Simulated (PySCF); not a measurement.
**CH2O (SMILES [CH2][O]) at 5 levels**

Aim: a comparison of 5 runs (U-wB97M-V/cc-pVTZ, U-wB97X/cc-pVTZ, UB3LYP/cc-pVTZ, UPBE0/cc-pVTZ, USCS-MP2/cc-pVTZ) of CH2O. 

Program for the calculation: PySCF 2.14.0.

1 further run of the same task is left out (set aside as unsound or not needed).

## 1. The structure to begin with

The species is CH2O (4 atoms), meant as a triplet with charge 0. As SMILES, `[CH2][O]`. Geometry: relaxed at GFN2-xTB.

Bond lengths: C1–O2 1.274 Å, C1–H3 1.103 Å, C1–H4 1.103 Å. Angles: O2–C1–H3 116.8°, O2–C1–H4 116.8°, H3–C1–H4 107.0°.

## 2. A single-point energy at U-wB97M-V/cc-pVTZ (run 1)

The input, calc.py:

```python
from pyscf import gto, dft

molecule = gto.Mole()
molecule.atom = '''
C      0.053560    -0.032980    -0.216490
O      0.971140     0.673500     0.315200
H     -0.951980     0.417180    -0.270270
H     -0.072720    -1.057700     0.171560
'''
molecule.verbose = 3
molecule.basis = 'cc-pvtz'
molecule.spin = 2
molecule.max_memory = 1860
molecule.build()

mf = dft.UKS(molecule, xc='wb97m-v')
mf.grids.level = 5
mf.conv_tol = 1e-10
mf.nlcgrids.level = 1
mf.kernel()
if not mf.converged:
    mf = mf.newton().run(mf.mo_coeff, mf.mo_occ)

e_tot = mf.e_tot
print(f'total energy: {e_tot:.8f} hartree')
```

Run with:

```console
$ OMP_NUM_THREADS=1 python calc.py
```

Log:

```text
WARN: HOMO -0.109831580973498 >= LUMO -0.31556028623994

converged SCF energy = -114.387113503587  <S^2> = 2.0056395  2S+1 = 3.0037573
total energy: -114.38711350 hartree
```

Wall time 57 s (1 thread of Arm Neoverse V1, shared host); peak memory 0.49 GiB.

## 3. The energy at U-wB97X/cc-pVTZ (run 2)

The input, run.py:

```python
# [CH2][O]
from pyscf import gto, dft

mol = gto.Mole()
mol.atom = '''
C    0.053560  -0.032980  -0.216490
O    0.971140   0.673500   0.315200
H   -0.951980   0.417180  -0.270270
H   -0.072720  -1.057700   0.171560
'''
mol.verbose = 3
mol.basis = 'cc-pvtz'
mol.charge = 0
mol.spin = 2
mol.max_memory = 1860
mol.build()

myscf = dft.UKS(mol)
myscf.xc = 'wb97x'
myscf.conv_tol = 1e-10
myscf.grids.level = 5
myscf.kernel()
if not myscf.converged:
    myscf = myscf.newton().run(myscf.mo_coeff, myscf.mo_occ)

energy = myscf.e_tot
print('E = %.10f Eh' % energy)
```

Run with:

```console
$ OMP_NUM_THREADS=1 python run.py
```

Log:

```text
WARN: HOMO -0.116131107017118 >= LUMO -0.324103157812162

converged SCF energy = -114.401258090671  <S^2> = 2.0077438  2S+1 = 3.0051581
E = -114.4012580907 Eh
```

Wall time 21 s (1 thread of Arm Neoverse V1, shared host); peak memory 0.43 GiB.

## 4. The energy at UB3LYP/cc-pVTZ (run 3)

The input, run.py:

```python
# [CH2][O]
from pyscf import gto, dft

mol = gto.M(
    atom='''
C      0.053560    -0.032980    -0.216490
O      0.971140     0.673500     0.315200
H     -0.951980     0.417180    -0.270270
H     -0.072720    -1.057700     0.171560
''',
    basis='cc-pvtz',
    verbose=3,
    spin=2,
    max_memory=1860,
)

mf = dft.UKS(mol, xc='b3lyp')
mf.conv_tol = 1e-10
mf.grids.level = 5
mf.kernel()
if not mf.converged:
    mf = mf.newton().run(mf.mo_coeff, mf.mo_occ)

e_tot = mf.e_tot
print('E = %.10f Eh' % e_tot)
```

Run with:

```console
$ OMP_NUM_THREADS=1 python run.py
```

Log:

```text
WARN: HOMO -0.155554834153113 >= LUMO -0.324751619926953

WARN: HOMO -0.18298141378437 >= LUMO -0.185593591643606

converged SCF energy = -114.440226271161  <S^2> = 2.0063964  2S+1 = 3.0042612
E = -114.4402262712 Eh
```

Run time: 15 s. Hardware: 1 thread of Arm Neoverse V1, shared host; peak memory 0.42 GiB.

Run 4 isn't shown in full; the table further down has it.

## 5. The energy at USCS-MP2/cc-pVTZ (run 5)

The input, run.py:

```python
# [CH2][O]
from pyscf import gto, scf, mp

mol = gto.M(
    atom='C 0.053560 -0.032980 -0.216490; O 0.971140 0.673500 0.315200; H -0.951980 0.417180 -0.270270; H -0.072720 -1.057700 0.171560',
    charge=0,
    basis='cc-pvtz',
    spin=2,
    verbose=4,
    max_memory=1860,
)

myscf = scf.UHF(mol)
myscf.conv_tol = 1e-10
myscf.kernel()
if not myscf.converged:
    myscf = myscf.newton().run(myscf.mo_coeff, myscf.mo_occ)

pt = mp.MP2(myscf, frozen=2).run()
e_tot = myscf.e_tot + 1.2 * pt.e_corr_os + pt.e_corr_ss / 3
print('E(%s) = %.9f' % ('SCS-MP2', e_tot))
```

Run with:

```console
$ OMP_NUM_THREADS=1 python run.py
```

Log:

```text
PySCF version 2.14.0

[... 39 lines left out ...]
WARN: HOMO -0.0642484579139033 >= LUMO -0.309016123293533
[... 58 lines left out ...]
converged SCF energy = -113.835227711622  <S^2> = 2.017323  2S+1 = 3.0115265
[... 1 line left out ...]
******** <class 'pyscf.mp.ump2.UMP2'> ********
nocc = (np.int64(7), np.int64(5)), nmo = (86, 86)
frozen orbitals 2
E(UMP2) = -114.173636594632  E_corr = -0.338408883009631
E(SCS-UMP2) = -114.170893335781  E_corr = -0.335665624158712
E_corr(same-spin) = -0.0812596562917449
E_corr(oppo-spin) = -0.257149226717886
E(SCS-MP2) = -114.170893336
```

Wall time 2.9 s (1 thread of Arm Neoverse V1, shared host); peak memory 0.19 GiB.

## 6. All runs side by side

```
run              level  nlc grid  integration grid  energy (Eh)  dipole moment (D) of the reference  HOMO energy (eV)  LUMO energy (eV)  wall time
  1  U-wB97M-V/cc-pVTZ         1                 5  -114.387114                                1.49             -7.75             -2.02       57 s
  2    U-wB97X/cc-pVTZ         –                 5  -114.401258                                1.53             -8.02             -1.95       21 s
  3     UB3LYP/cc-pVTZ         –                 5  -114.440226                                1.54             -5.32             -4.76       15 s
  4      UPBE0/cc-pVTZ         –                 5  -114.307551                                1.52             -5.61             -4.25       16 s
  5   USCS-MP2/cc-pVTZ         –                 –  -114.170893                                1.39             -9.78              2.08      2.9 s
```

## 7. Results

```
                                                         quantity          value
                                              run 5: total energy  -114.17089 Eh
                      run 5: dipole moment (Hartree–Fock density)         1.39 D
run 5: HOMO energy (Hartree–Fock orbitals) (highest over α and β)       -9.78 eV
 run 5: LUMO energy (Hartree–Fock orbitals) (lowest over α and β)        2.08 eV
               run 5: correlation energy (2 core orbitals frozen)     -335.7 mEh
                         run 5: ⟨S²⟩ of the reference determinant          2.017
```

Over runs 1, 2, 3, 4 the dipole moment (its size) runs from 1.49 D (U-wB97M-V/cc-pVTZ) to 1.54 D (UB3LYP/cc-pVTZ). Totals of different functionals can't be ranked against each other. All runs together took 1.9 min, the longest 57 s.
